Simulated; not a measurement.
in.yaml

```yaml
crystal:
  periodic: [false, false, false]
  atoms:
    - {symbol: Zr, position_ang: [0.000000, 0.000000, 0.000000]}
    - {symbol: Cl, position_ang: [0.000000, 0.000000, 4.082000]}
basis:
  gaussian: {orbitals: def2-TZVPP}
total_charge: 1
magnetization: {spin_polarized: true, initial_magnetization: 0}
hamiltonian: {xc: {name: B3LYP}}
```

```sh
$ dft run in.yaml --threads 1 --pin off --events-out ev --progress --plain --max-ram 4096MiB --backend cpu
```

The program prints:

```
659 factors; their error is unknown
mean field evaluation 1: about -13774.3385 eV, gradient 4.0e1 eV
mean field evaluation 2: about -13216.8439 eV, gradient 1.8e2 eV
mean field evaluation 4: about -13567.0719 eV, gradient 1.1e2 eV
mean field evaluation 8: about -13788.7514 eV, gradient 3.9e0 eV
mean field evaluation 16: about -13791.4292 eV, gradient 2.1e0 eV
mean field evaluation 32: about -13791.8404 eV, gradient 8.2e-4 eV
mean field evaluation 64: about -13791.5081 eV, gradient 1.9e-1 eV
mean field evaluation 96: about -13791.8225 eV, gradient 2.5e-1 eV
mean field evaluation 128: about -13791.8398 eV, gradient 1.6e-2 eV
mean field evaluation 160: about -13791.7021 eV, gradient 3.5e-4 eV
mean field evaluation 192: about -13791.6913 eV, gradient 3.5e0 eV
mean field evaluation 224: about -13791.6278 eV, gradient 2.9e-1 eV
mean field evaluation 256: about -13791.8395 eV, gradient 6.4e-2 eV
mean field evaluation 288: about -13791.8334 eV, gradient 3.0e-6 eV
mean field evaluation 320: about -13791.6173 eV, gradient 9.7e-7 eV
mean field evaluation 352: about -13791.8363 eV, gradient 6.2e-2 eV
mean field evaluation 384: about -13791.6281 eV, gradient 6.4e-1 eV
mean field evaluation 416: about -13791.8253 eV, gradient 8.2e-2 eV
mean field evaluation 448: about -13791.8391 eV, gradient 9.7e-2 eV
mean field evaluation 480: about -13791.6285 eV, gradient 4.1e0 eV
mean field -13791.84035868 eV, -506.8407847363 hartree, gradient 5.7e-6 eV, S^2 1.758383; 21 other end points of the search recorded, 0 dependent functions left out
reference -13791.84058294 eV, -506.8407929778 hartree; 14, 14 occupied and 84, 84 virtual orbitals, 659 factors
Total energy: -13791.84058294 eV, -506.8407929778 hartree
```

Ran on 1 thread of AMD EPYC 7R13, shared host: 2.4 min wall, 0.25 GiB peak host memory.
